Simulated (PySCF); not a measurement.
# Dipole moment and polarisability across levels of theory

Maleimide, C4H3NO2.
Numbering: `[O:1]=[C:2]1[CH:3]=[CH:4][C:5](=[O:6])[NH:7]1` (hydrogens: H8 on C3; H9 on C4; H10 on N7)

Geometry (PBE0-D3(BJ)/def2-SVP, Å), atoms numbered from 1 in this order:
```
atom  x, y, z in Å
O1     2.335    0.514    0.053
C2     1.160    0.265    0.040
C3     0.004    1.221    0.074
C4    -1.135    0.521    0.043
C5    -0.803   -0.941   -0.013
O6    -1.557   -1.876   -0.052
N7     0.585   -0.999   -0.011
H8     0.151    2.299    0.117
H9    -2.165    0.876    0.054
H10    1.116   -1.861   -0.043
```

PySCF, dipoles from the SCF density, polarisabilities from static response with core orbitals frozen. Isolated species at its PBE0-D3(BJ)/def2-SVP geometry, gas phase.

The anisotropy is √(½[(α1 − α2)² + (α2 − α3)² + (α3 − α1)²]).

| level | μ (D) | α (au) | anisotropy (au) |
| --- | --- | --- | --- |
| LDA/def2-SVPD | 1.507 | 60.90 | 44.76 |
| PBE/def2-SVPD | 1.471 | 60.82 | 45.11 |
| B3LYP/def2-SVPD | 1.657 | 59.25 | 43.91 |
| PBE0/def2-SVPD | 1.633 | 58.52 | 43.28 |
| BHandHLYP/def2-SVPD | 1.843 | 57.13 | 42.31 |
| CAM-B3LYP/def2-SVPD | 1.733 | 58.36 | 43.20 |
| wB97X-D/def2-SVPD | 1.697 | 58.48 | 42.76 |
| LC-wPBE/def2-SVPD | 1.693 | 57.13 | 42.36 |
| HF/def2-SVPD | 2.081 | 55.19 | 40.61 |
| PBE0/6-31G* | 1.464 | 47.20 | 46.65 |
| PBE0/def2-SVP | 1.399 | 48.25 | 43.76 |
| PBE0/6-31+G* | 1.669 | 56.23 | 46.82 |
| PBE0/aug-cc-pVDZ | 1.651 | 59.42 | 43.66 |
| PBE0/def2-TZVP | 1.575 | 55.58 | 43.84 |
| PBE0/def2-TZVPD | 1.639 | 59.57 | 43.28 |

The dipole runs from 1.40 D (PBE0/def2-SVP) to 2.08 D (HF/def2-SVPD). No reference polarisability is at hand; against PBE0 in the largest diffuse basis at hand (def2-TZVPD) the other PBE0 rows deviate by 6-31G* -21%, def2-SVP -19%, 6-31+G* -6%, def2-SVPD -2%, aug-cc-pVDZ 0%, def2-TZVP -7%. In one basis (def2-SVPD) the functionals order the polarisability from HF (lowest) to LDA (highest), a spread of 10%. With PBE0 the polarisability is 50.34 au without diffuse functions (mean of 6-31G*, def2-SVP and def2-TZVP) and 58.43 au with them (mean of 6-31+G*, def2-SVPD, aug-cc-pVDZ and def2-TZVPD).

Cost: 15 timed runs behind this (inputs of 10 atoms) needed 11 s to 5 min of wall time each (median 1.8 min), on one thread (processor not recorded). Of these: TDDFT PBE0/6-31+G*, 11 s; TDDFT PBE0/aug-cc-pVDZ, 20 s; TDDFT PBE0/def2-TZVPD, 40 s; TDDFT LDA/def2-SVPD, 2 min; TDDFT wB97X-D/def2-SVPD, 3.4 min; TDDFT LC-wPBE/def2-SVPD, 5 min. The times give a sense of scale, and aren't a controlled comparison.
